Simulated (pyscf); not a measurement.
# Hydrogen shift: :HC–CH=O (SMILES [CH]C=O) [singlet] → :C=CH–OH (SMILES [C]=CO) [singlet]

Gas phase, singlet surface, charge 0. Bonds broken: C1–H4. Bonds formed: O3–H4. PySCF, gas phase, ωB97X-D3(BJ)/def2-SVP geometries. Correlated levels are frozen-core, on RHF or UHF. ΔMP2 is the change of the MP2 total energy from the triple- to the quadruple-zeta basis.

Transition state (Å):

```xyz
5

C      0.5359     1.2819    -0.1233
C      0.6805     0.1444    -0.7564
O     -0.6001    -0.1431    -0.3417
H     -0.6331     1.0585     0.2753
H      1.3331    -0.4832    -1.3559
```

One imaginary mode, 1485i cm⁻¹; descent along it reached the two sides named.

```csv
bond,change,reactant side (Å),saddle,product side
C1–H4,breaks,1.102,1.255,2.7
O3–H4,forms,2.465,1.351,0.966
```

Electronic energies relative to the reactant's lowest minimum found (kJ/mol):

```json
[
 {"level": "ωB97X-D3(BJ)/def2-TZVP", "barrier": "167.3", "reaction energy": "+18.4", "reverse barrier": "148.9"},
 {"level": "PBE/def2-TZVP", "barrier": "149.4", "reaction energy": "+60.0", "reverse barrier": "89.4"},
 {"level": "r²SCAN/def2-TZVP", "barrier": "157.0", "reaction energy": "+49.9", "reverse barrier": "107.1"},
 {"level": "B3LYP-D3(BJ)/def2-TZVP", "barrier": "167.0", "reaction energy": "+31.4", "reverse barrier": "135.6"},
 {"level": "PBE0-D3(BJ)/def2-TZVP", "barrier": "157.5", "reaction energy": "+31.2", "reverse barrier": "126.2"},
 {"level": "M06-2X/def2-TZVP", "barrier": "147.6", "reaction energy": "+2.4", "reverse barrier": "145.2"},
 {"level": "ωB97M-D3(BJ)/def2-TZVP", "barrier": "161.7", "reaction energy": "+12.6", "reverse barrier": "149.1"},
 {"level": "HF/def2-TZVP", "barrier": "227.3", "reaction energy": "-28.0", "reverse barrier": "255.3"},
 {"level": "MP2/def2-QZVPP", "barrier": "117.5", "reaction energy": "+20.9", "reverse barrier": "96.6"},
 {"level": "CCSD/def2-TZVPP", "barrier": "153.1", "reaction energy": "+0.2", "reverse barrier": "152.8"},
 {"level": "CCSD(T)/def2-TZVPP", "barrier": "144.3", "reaction energy": "+18.7", "reverse barrier": "125.5"},
 {"level": "CCSD(T)/def2-TZVPP + ΔMP2(QZVPP)", "barrier": "143.6", "reaction energy": "+19.5", "reverse barrier": "124.1"}
]
```

With CCSD(T)/def2-TZVPP + ΔMP2(QZVPP) energies and thermal terms (ideal gas, 1 atm, RRHO with modes under 100 cm⁻¹ raised to 100, one conformer, R ln 2 for rigid chiral ones), in kJ/mol:

```tsv
T (K)	ΔH‡	ΔG‡	ΔH	ΔG
298	134.4	137.9	+21.8	+22.2
600	133.0	142.0	+22.5	+22.3
900	131.4	146.9	+22.7	+22.2
1200	129.7	152.3	+22.6	+22.1
```

The same reactants have a lower exit, to •HC=C=O + H• (no saddle counted: cutting one bond costs +132.2 kJ/mol at ωB97M-D3(BJ), against +161.7 kJ/mol here). :HC–CH=O [singlet] may be a fragile minimum: a first optimisation, from another start, lost the drawn bonds. :C=CH–OH [singlet] may be a fragile minimum: a first optimisation, from another start, lost the drawn bonds. :HC–CH=O [singlet] lies 339.0 kJ/mol over its isomer H₂C=C=O, and others may lie lower still (electronic energy, ωB97M-D3(BJ)). :C=CH–OH [singlet] lies 351.6 kJ/mol over its isomer H₂C=C=O, and others may lie lower still (electronic energy, ωB97M-D3(BJ)). This is the saddle that the search found; another between the same sides may lie lower. The CCSD(T) − MP2 part came from the unnamed code, without density fitting, on the same reference. The largest closed-shell T1 diagnostic is 0.037, which may signal static correlation.
